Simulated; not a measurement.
The same path of CH₆NSi (9 atoms, charge 0, multiplicity 2) was run twice with different band settings. Lost on the way: Si2–H6. Made: N3–H6.

Method: UKS B3LYP-D4/def2-mTZVP.

Relaxed end points:

```xyz
9
Properties=species:S:1:pos:R:3
C -0.915 0.612 -1.096
Si 0.563 0.206 -0.065
N 0.145 -0.993 1.113
H -1.654 -0.134 -1.366
H -1.094 1.599 -1.508
H 1.083 1.493 0.481
H 1.660 -0.403 -0.865
H 0.855 -1.618 1.470
H -0.555 -0.808 1.819
```

```xyz
9
Properties=species:S:1:pos:R:3
C -0.865 0.705 -1.113
Si 0.501 1.024 0.053
N 0.378 -0.769 1.045
H -1.905 0.653 -0.796
H -0.774 1.040 -2.144
H 0.338 -1.536 0.375
H 1.725 0.559 -0.715
H 1.164 -0.920 1.675
H -0.473 -0.802 1.603
```

Common settings: movable images 5; climbing image yes; spring 5.0 eV/Å²; optimiser quadratic models (default); start path through a guess of the saddle point; iteration limit 60; end points relaxed.

| run | force threshold |
| --- | --- |
| 1 | 0.05 eV/Å |
| 2 | 0.2 eV/Å |

(1) What does each run give, and how far can it be trusted?

## Answers

(1) Run 1: converged after 55 iterations, highest image 2.857 eV above the first end. The profile has 2 maxima (images 2, 4) with wells between them (image 3): this band takes more than one step, which may be the mechanism or a detour left from its start path. Neighbouring images differ by up to 2.8 eV, so the band resolves the path poorly. A vibrational analysis at the climbing image gives one clearly imaginary mode, 1448i cm⁻¹: a first-order saddle point.
Run 2: converged after 25 iterations, highest image 2.894 eV above the first end. The threshold of 0.2 eV/Å is loose, so the images may lie well off the minimum-energy path. The profile has 2 maxima (images 2, 4) with wells between them (image 3): this band takes more than one step, which may be the mechanism or a detour left from its start path. Neighbouring images differ by up to 2.8 eV, so the band resolves the path poorly. The order of the stationary point at the top wasn't checked.

Wall-clock times: B3LYP-D4/def2-mTZVP relaxation (2 runs, 9 atoms), 24 to 33 s each; B3LYP-D4/def2-mTZVP vibrational analysis, 74 s; B3LYP-D4/def2-mTZVP path search (2 runs, 9 atoms), 4.7 to 9.6 min each. They ran on 2 threads of Arm Neoverse V1. Launch command: `dft run input.yaml --threads 2 --pin off --max-ram 3072MiB --backend cpu --events-out ev --progress --plain --runs-dir out`. This isn't a like-for-like benchmark. The hosts were shared, so the times are rough. The program was a development build.
